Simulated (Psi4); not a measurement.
# BHO2 (oxoborinic acid): PBE/def2-TZVPP, part 2 of 2

Psi4 1.11. Earlier steps stand in the parts before.

### Step 3. The doublet cation: a single-point energy at UPBE/def2-TZVPP

Contents of bho2.xyz:

```xyz
4
BHO2
O     -1.555100     0.523500     0.428500
B     -0.423900     0.132000     0.248600
O      0.816700    -0.302000     0.108600
H      1.162300    -0.353500    -0.785700
```

Contents of calc.py:

```python
import psi4

psi4.set_memory('1600 MB')
psi4.set_num_threads(1)
psi4.core.set_output_file('psi4.out', False)

with open('bho2.xyz') as f:
    atoms = ''.join(f.readlines()[2:])
molecule = psi4.geometry('1 2\n' + atoms + 'symmetry c1\nno_reorient\nno_com')

options = {'basis': 'def2-TZVPP', 'reference': 'uks', 'puream': True, 'e_convergence': 1e-09, 'd_convergence': 1e-08, 'scf_type': 'pk', 'dft_radial_points': 99, 'dft_spherical_points': 590, 'maxiter': 100}
psi4.set_options(options)

energy_value, wavefunction = psi4.energy("pbe", return_wfn=True)
psi4.oeprop(wavefunction, "QUADRUPOLE", "LOWDIN_CHARGES", "MAYER_INDICES", title="PBE")
print(f'total energy {energy_value:.8f} hartree = {energy_value * 27.211386:.5f} eV')
```

Command:

```sh
$ python calc.py
```

psi4.out:

```text
=> Loading Basis Set <=

    Name: DEF2-TZVPP
    Role: ORBITAL
    Keyword: BASIS

         ---------------------------------------------------------
                                   SCF
                              UKS Reference
                        1 Threads,   1525 MiB Core
         ---------------------------------------------------------

  ==> Geometry <==

    Molecular point group: c1
    Full point group: C1

    Geometry (in Angstrom), charge = 1, multiplicity = 2:

       Center              X                  Y                   Z               Mass
    ------------   -----------------  -----------------  -----------------  -----------------
         O           -1.555100000000     0.523500000000     0.428500000000    15.994914619570
         B           -0.423900000000     0.132000000000     0.248600000000    11.009305360000
         O            0.816700000000    -0.302000000000     0.108600000000    15.994914619570
         H            1.162300000000    -0.353500000000    -0.785700000000     1.007825032230

  Running in c1 symmetry.

  Rotational constants: A =      8.65839  B =      0.27487  C =      0.26641 [cm^-1]
  Rotational constants: A = 259571.98083  B =   8240.24886  C =   7986.70666 [MHz]
  Nuclear repulsion =   54.005576575383920

  Charge       = 1
  Multiplicity = 2
  Electrons    = 21
  Nalpha       = 11
  Nbeta        = 10

  ==> Algorithm <==

  SCF Algorithm Type is PK.
  DIIS enabled.
  MOM disabled.
  Fractional occupation disabled.
  Guess Type is SAD.
  Energy threshold   = 1.00e-09
  Density threshold  = 1.00e-08
  Integral threshold = 1.00e-12

  ==> Primary Basis <==

  Basis Set: DEF2-TZVPP
    Blend: DEF2-TZVPP
    Number of shells: 39
    Number of basis functions: 107
    Number of Cartesian functions: 123
    Spherical Harmonics?: true
    Max angular momentum: 3

  ==> DFT Potential <==

   => LibXC <=

    Version 7.1.2

   => Composite Functional: PBE <=

    PBE GGA Exchange-Correlation Functional

    Deriv               =              1
    GGA                 =           TRUE
    Meta                =          FALSE

    Exchange Hybrid     =          FALSE
    MP2 Hybrid          =          FALSE

   => Exchange Functionals <=

    1.0000     XC_GGA_X_PBE

   => Correlation Functionals <=

    1.0000     XC_GGA_C_PBE

   => LibXC Density Thresholds  <==

    XC_GGA_C_PBE:  1.00E-12
    XC_GGA_X_PBE:  1.00E-15

   => Molecular Quadrature <=

    Radial Scheme          =       TREUTLER
    Pruning Scheme         =           NONE
    Nuclear Scheme         =       TREUTLER

    Blocking Scheme        =         OCTREE
    BS radius alpha        =              1
    Pruning alpha          =              1
    Radial Points          =             99
    Spherical Points       =            590
    Total Points           =         226587
    Total Blocks           =           1685
    Max Points             =            256
    Max Functions          =            106
    Weights Tolerance      =       1.00E-15

  ==> Integral Setup <==

  Using in-core PK algorithm.
   Calculation information:
      Number of atoms:                   4
      Number of AO shells:              39
      Number of primitives:             68
      Number of atomic orbitals:       123
      Number of basis functions:       107

      Integral cutoff                 1.00e-12
      Number of threads:                 1

  Performing in-core PK
  Using 33391062 doubles for integral storage.
  We computed 283991 shell quartets total.
  Whereas there are 304590 unique shell quartets.

  ==> DiskJK: Disk-Based J/K Matrices <==

    J tasked:                  Yes
    K tasked:                   No
    wK tasked:                  No
    Memory [MiB]:             1000
    Schwarz Cutoff:          1E-12

  Cached 20.0% of DFT collocation blocks in 0.111 [GiB].

  Minimum eigenvalue in the overlap matrix is 1.4151128591E-04.
  Reciprocal condition number of the overlap matrix is 2.3569503283E-05.
    Using symmetric orthogonalization.

  ==> Pre-Iterations <==

  SCF Guess: Superposition of Atomic Densities via on-the-fly atomic UHF (no occupation information).

   -------------------------
    Irrep   Nso     Nmo
   -------------------------
     A        107     107
   -------------------------
    Total     107     107
   -------------------------

  ==> Iterations <==

                        Total Energy        Delta E     RMS |[F,P]|

   @UKS iter SAD:  -175.25357594714245   -1.75254e+02   0.00000e+00
   @UKS iter   1:  -175.27268018477042   -1.91042e-02   6.14291e-03 ADIIS/DIIS
   @UKS iter   2:  -174.73705061768965    5.35630e-01   1.20123e-02 ADIIS/DIIS
   @UKS iter   3:  -175.23187924709407   -4.94829e-01   5.88615e-03 ADIIS/DIIS
   @UKS iter   4:  -175.38003029530361   -1.48151e-01   2.78237e-03 ADIIS/DIIS
   @UKS iter   5:  -175.42067357717579   -4.06433e-02   4.13444e-04 ADIIS/DIIS
   @UKS iter   6:  -175.42144076627616   -7.67189e-04   1.94199e-04 ADIIS/DIIS
   @UKS iter   7:  -175.42165967412100   -2.18908e-04   2.92239e-05 DIIS
   @UKS iter   8:  -175.42166240130518   -2.72718e-06   1.69907e-05 DIIS
   @UKS iter   9:  -175.42166390708314   -1.50578e-06   3.30909e-06 DIIS
   @UKS iter  10:  -175.42166397023576   -6.31526e-08   3.34037e-07 DIIS
   @UKS iter  11:  -175.42166397071736   -4.81606e-10   2.46648e-07 DIIS
   @UKS iter  12:  -175.42166397105098   -3.33614e-10   4.25093e-08 DIIS
   @UKS iter  13:  -175.42166397105797   -6.99174e-12   2.27649e-08 DIIS
   @UKS iter  14:  -175.42166397106095   -2.98428e-12   2.00146e-09 DIIS
  Energy and wave function converged.

  ==> Post-Iterations <==

   Electrons on quadrature grid:
      Nalpha   =   11.0000000202 ; deviation = 2.019e-08
      Nbeta    =   10.0000000147 ; deviation = 1.469e-08
      Ntotal   =   21.0000000349 ; deviation = 3.488e-08

   @Spin Contamination Metric:   6.382459482E-03
   @S^2 Expected:                7.500000000E-01
   @S^2 Observed:                7.563824595E-01
   @S   Expected:                5.000000000E-01
   @S   Observed:                5.000000000E-01

    Orbital Energies [Eh]
    ---------------------

    Alpha Occupied:

       1A    -19.165685     2A    -19.144378     3A     -6.914091
       4A     -1.325433     5A     -1.287479     6A     -0.876778
       7A     -0.730784     8A     -0.722599     9A     -0.714257
      10A     -0.673906    11A     -0.652301

    Alpha Virtual:

      12A     -0.296685    13A     -0.290983    14A     -0.283579
      15A     -0.191581    16A     -0.093007    17A     -0.091003
      18A     -0.057629    19A     -0.051141    20A      0.062235
      21A      0.082232    22A      0.100382    23A      0.131560
      24A      0.161612    25A      0.170290    26A      0.258577
      27A      0.282401    28A      0.311592    29A      0.326789
      30A      0.364675    31A      0.377562    32A      0.417255
      33A      0.458867    34A      0.489797    35A      0.529266
      36A      0.534413    37A      0.538370    38A      0.735328
      39A      0.788577    40A      0.896964    41A      1.005637
      42A      1.065826    43A      1.137495    44A      1.251660
      45A      1.255238    46A      1.269710    47A      1.326657
      48A      1.351632    49A      1.367284    50A      1.382034
      51A      1.452062    52A      1.499077    53A      1.556889
      54A      1.612228    55A      1.655932    56A      1.747616
      57A      1.845091    58A      1.868431    59A      1.979041
      60A      2.013656    61A      2.063290    62A      2.105854
      63A      2.321506    64A      2.436193    65A      2.487031
      66A      2.555549    67A      2.631502    68A      2.737516
      69A      2.773248    70A      2.941735    71A      2.974692
      72A      3.028163    73A      3.244247    74A      3.526991
      75A      3.602548    76A      3.653260    77A      3.787000
      78A      3.906007    79A      4.000359    80A      4.447422
      81A      4.654554    82A      4.655531    83A      4.786793
      84A      4.865292    85A      5.004277    86A      5.020513
      87A      5.189152    88A      5.273179    89A      5.352103
      90A      5.418238    91A      5.810220    92A      5.826165
      93A      5.987762    94A      6.000463    95A      6.090415
      96A      6.093215    97A      6.142363    98A      6.189409
      99A      6.285836   100A      6.348409   101A      6.445754
     102A      6.683401   103A      6.814983   104A      6.958502
     105A     16.170430   106A     42.893015   107A     43.025083

    Beta Occupied:

       1A    -19.158066     2A    -19.127516     3A     -6.915418
       4A     -1.309800     5A     -1.246709     6A     -0.872137
       7A     -0.713538     8A     -0.697340     9A     -0.684949
      10A     -0.637076

    Beta Virtual:

      11A     -0.604671    12A     -0.293538    13A     -0.290272
      14A     -0.263137    15A     -0.188486    16A     -0.090865
      17A     -0.089357    18A     -0.056199    19A     -0.049626
      20A      0.063798    21A      0.083873    22A      0.102426
      23A      0.149411    24A      0.164879    25A      0.173634
      26A      0.263108    27A      0.304162    28A      0.316247
      29A      0.329353    30A      0.373981    31A      0.392756
      32A      0.422403    33A      0.466442    34A      0.496316
      35A      0.529160    36A      0.538392    37A      0.542127
      38A      0.739330    39A      0.790382    40A      0.905292
      41A      1.029524    42A      1.081136    43A      1.154112
      44A      1.261643    45A      1.263799    46A      1.282211
      47A      1.324729    48A      1.347523    49A      1.364440
      50A      1.407097    51A      1.456139    52A      1.506221
      53A      1.565694    54A      1.615191    55A      1.671363
      56A      1.757072    57A      1.860324    58A      1.897930
      59A      1.987014    60A      2.016634    61A      2.107598
      62A      2.114532    63A      2.330488    64A      2.438859
      65A      2.524861    66A      2.565018    67A      2.658019
      68A      2.743082    69A      2.801339    70A      2.949176
      71A      2.980830    72A      3.030264    73A      3.248083
      74A      3.533894    75A      3.605089    76A      3.660966
      77A      3.800656    78A      3.914361    79A      4.016160
      80A      4.452411    81A      4.717462    82A      4.718265
      83A      4.815609    84A      4.892557    85A      5.039105
      86A      5.056092    87A      5.219019    88A      5.295219
      89A      5.396849    90A      5.428332    91A      5.872599
      92A      5.900851    93A      6.027911    94A      6.028103
      95A      6.117791    96A      6.123115    97A      6.178888
      98A      6.193280    99A      6.297739   100A      6.397854
     101A      6.459435   102A      6.701773   103A      6.821668
     104A      6.965725   105A     16.170121   106A     42.911756
     107A     43.035135

    Final Occupation by Irrep:
              A
    DOCC [    10 ]
    SOCC [     1 ]
    NA   [    11 ]
    NB   [    10 ]

  @UKS Final Energy:  -175.42166397106095

   => Energetics <=

    Nuclear Repulsion Energy =             54.0055765753839196
    One-Electron Energy =                -340.1936321531039766
    Two-Electron Energy =                 131.8735590055653120
    DFT Exchange-Correlation Energy =     -21.1071673989062276
    Empirical Dispersion Energy =           0.0000000000000000
    VV10 Nonlocal Energy =                  0.0000000000000000
    Total Energy =                       -175.4216639710609513

  UHF NO Occupations:
  HONO-2 :    9  A 1.9996279
  HONO-1 :   10  A 1.9976378
  HONO-0 :   11  A 1.0000000
  LUNO+0 :   12  A 0.0023622
  LUNO+1 :   13  A 0.0003721
  LUNO+2 :   14  A 0.0002734
  LUNO+3 :   15  A 0.0000917

Computation Completed

Properties will be evaluated at   0.000000,   0.000000,   0.000000 [a0]

Properties computed using the SCF density matrix

 Multipole Moments:

 ------------------------------------------------------------------------------------
     Multipole            Electronic (a.u.)      Nuclear  (a.u.)        Total (a.u.)
 ------------------------------------------------------------------------------------

 L = 1.  Multiply by 2.5417464519 to convert [e a0] to [Debye]
 Dipole X            :         13.1669389          -12.9718360            0.1951029
 Dipole Y            :         -3.9718347            3.9277958           -0.0440390
 Dipole Z            :         -9.3044877            8.9839470           -0.3205407
 Magnitude           :                                                    0.3778239

 ------------------------------------------------------------------------------------

	total time  =         12 seconds =       0.20 minutes

Properties will be evaluated at   0.000000,   0.000000,   0.000000 [a0]

Properties computed using the PBE density matrix

 Multipole Moments:

 ------------------------------------------------------------------------------------
     Multipole            Electronic (a.u.)      Nuclear  (a.u.)        Total (a.u.)
 ------------------------------------------------------------------------------------

 L = 1.  Multiply by 2.5417464519 to convert [e a0] to [Debye]
 Dipole X            :         13.1669389          -12.9718360            0.1951029
 Dipole Y            :         -3.9718347            3.9277958           -0.0440390
 Dipole Z            :         -9.3044877            8.9839470           -0.3205407
 Magnitude           :                                                    0.3778239

 L = 2.  Multiply by 1.3450342976 to convert [e a0^2] to [Debye ang]
 Quadrupole XX       :       -104.2107066           96.1761913           -8.0345153
 Quadrupole XY       :         32.3751312          -32.7700659           -0.3949346
 Quadrupole XZ       :         19.6695508          -21.6458689           -1.9763181
 Quadrupole YY       :        -20.6837001           11.1921894           -9.4915107
 Quadrupole YZ       :         -6.4096990            7.0492868            0.6395878
 Quadrupole ZZ       :        -17.6106126            8.8904658           -8.7201469
 Traceless XX        :        -56.7090335           57.4232425            0.7142090
 Traceless YY        :         26.8179730          -27.5607594           -0.7427864
 Traceless ZZ        :         29.8910605          -29.8624831            0.0285774

 ------------------------------------------------------------------------------------
  Lowdin Charges: (a.u.)
   Center  Symbol    Alpha    Beta     Spin     Total
       1     O     4.00916  3.38615  0.62301  0.60469
       2     B     2.71183  2.62545  0.08638 -0.33728
       3     O     3.77644  3.50349  0.27296  0.72007
       4     H     0.50257  0.48491  0.01765  0.01252

  Total alpha = 11.00000, Total beta = 10.00000, Total charge =  1.00000

  Mayer Bond Indices:

  Total Bond Index:
  Irrep: 1 Size: 4 x 4

                 1                   2                   3                   4

    1     0.00000000000000     1.91015729709324     0.27493792807172     0.01005216564104
    2     1.91015729709324     0.00000000000000     1.54243922083564     0.05157651817077
    3     0.27493792807172     1.54243922083564     0.00000000000000     0.90217052518407
    4     0.01005216564104     0.05157651817077     0.90217052518407     0.00000000000000

  Alpha Contribution:
  Irrep: 1 Size: 4 x 4

                 1                   2                   3                   4

    1     0.00000000000000     1.02424833942685     0.04612632432107     0.00304319628501
    2     1.02424833942685     0.00000000000000     0.70967210152562     0.02402985556250
    3     0.04612632432107     0.70967210152562     0.00000000000000     0.45608033515870
    4     0.00304319628501     0.02402985556250     0.45608033515870     0.00000000000000

  Beta Contribution:
  Irrep: 1 Size: 4 x 4

                 1                   2                   3                   4

    1     0.00000000000000     0.88590895766639     0.22881160375066     0.00700896935603
    2     0.88590895766639     0.00000000000000     0.83276711931002     0.02754666260827
    3     0.22881160375066     0.83276711931002     0.00000000000000     0.44609019002537
    4     0.00700896935603     0.02754666260827     0.44609019002537     0.00000000000000

  Atomic Valences:

 #  #
 Irrep: 1
      1:    2.195147390806009
      2:    3.504173036099649
      3:    2.719547674091429
      4:    0.963799208995877
```

The script printed:

```text
total energy -175.42166397 hartree = -4773.46661 eV
```

It took 14 s on 1 thread of AMD EPYC 9B45 (Zen 5), shared host; peak memory 0.58 GiB.

### Step 4. Results

What follows sums up all 2 parts.

At PBE/def2-TZVPP:

```
                                          quantity          value
                        singlet BHO2: total energy  -175.86733 Eh
                       singlet BHO2: dipole moment         3.73 D
                         singlet BHO2: HOMO energy       -7.77 eV
                         singlet BHO2: LUMO energy       -1.32 eV
                       singlet BHO2: HOMO–LUMO gap        6.46 eV
            singlet BHO2: largest force on an atom     1.137 eV/Å
                      doublet cation: total energy  -175.42166 Eh
doublet cation: HOMO energy (highest over α and β)      -17.34 eV
 doublet cation: LUMO energy (lowest over α and β)      -16.45 eV
                              doublet cation: ⟨S²⟩          0.756
vertical ionisation energy (to the doublet cation)      12.127 eV
```

What this shows: Removing an electron at fixed nuclei costs 12.13 eV (280 kcal/mol). The largest force (singlet BHO2) is 1.14 eV/Å: the shape isn't a stationary point for this species at this level. −ε(HOMO) before ionisation, 7.77 eV, is 4.35 eV below this ionisation energy.
